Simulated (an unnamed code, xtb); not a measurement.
One start relaxed at several levels (xtb for GFN2-xTB, else the unnamed code in def2-TZVP; correlated levels with the program's default frozen cores; the unnamed code runs unrestricted): C2H3 (intended: SMILES [CH]=C), flat 2D drawing taken as the geometry.

```xyz
5

C      0.6051    -0.5994     0.2983
C     -0.0651     0.3319    -0.2861
H      0.1488    -1.1851     1.0592
H      0.4040     0.9343    -1.0687
H     -1.0928     0.5183    -0.0027
```
Charge 0, spin multiplicity 2.

Bonds are judged by distance (1.2 times the sum of covalent radii, 1.32 for bridging hydrogen, 1.5 where pieces are held stiffly; atoms across a flat four-ring of two O, N, S or halogen bridges, and doubly bridged s-block atoms, are not joined).

The multiplicity alone is fixed; the levels may sit in different spatial states. CCSD(T) was run as well and is left out as doubtful (T1 = 0.044).

| level | first stationary point | lowering from it (kcal/mol) | final structure | point group | C–C bonds (Å) | C–H bonds (Å) | lowest mode (cm⁻¹) | rough cost (core-s, shared machine) |
|---|---|---|---|---|---|---|---|---|
| GFN2-xTB | minimum | 0.0 | same bonds | Cs | 1.288 | 1.065 to 1.094 | 654 | - |
| HF | minimum | 0.0 | same bonds | Cs | 1.318 | 1.070 to 1.079 | 815 | 10 |
| CAM-B3LYP | minimum | 0.0 | same bonds | Cs | 1.297 | 1.078 to 1.090 | 716 | 30 |
| MP2 | minimum | 0.0 | same bonds | Cs | [?] | [?] | [?] | 30 |

Q: Estimate the withheld MP2 entries.

A: 
- MP2, C–C bonds (Å): 1.281
- MP2, C–H bonds (Å): 1.078 to 1.089
- MP2, lowest mode (cm⁻¹): 736

GFN2-xTB: This xTB method has no spin polarisation; the multiplicity only sets the occupations.
HF: <S²> is 0.97 against 0.75 for a pure state.
CAM-B3LYP: At the end point <S²> = 0.76.
MP2: <S²> of the reference determinant is 0.90 against 0.75 for a pure state.
